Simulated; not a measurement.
A calculation on Ge (P6₃/mmc, No. 194, 4 atoms in the cell; start mp-1007760; another form than the element's usual one) returned lattice constant a 4.011 Å, lattice parameter c 6.621 Å, equilibrium volume per atom 23.06 Å³/atom.

Which level of theory produced these numbers?
A. PBE-D4
B. r²SCAN-D4
C. LDA
D. PBE

A, PBE-D4

The others give: PBE 4.058 Å, 6.693 Å, 23.86 Å³/atom; r²SCAN-D4 3.983 Å, 6.579 Å, 22.60 Å³/atom; LDA 3.959 Å, 6.533 Å, 22.17 Å³/atom.

Unless a cell is named, each level is at its own relaxed cell (LDA 22.17, PBE 23.86, PBE-D4 23.06, r²SCAN-D4 22.60 Å³/atom).

Caveats: the relaxation could not lower the start's symmetry, so the cell can be a saddle point above a distorted one (PBE, r²SCAN-D4, LDA, PBE-D4). The program's density-functional and Hartree–Fock values are scalar-relativistic unless marked +SOC, with PAW data made under PBE.

A start named mp-… is a Materials Project structure, which need not be a measured phase.
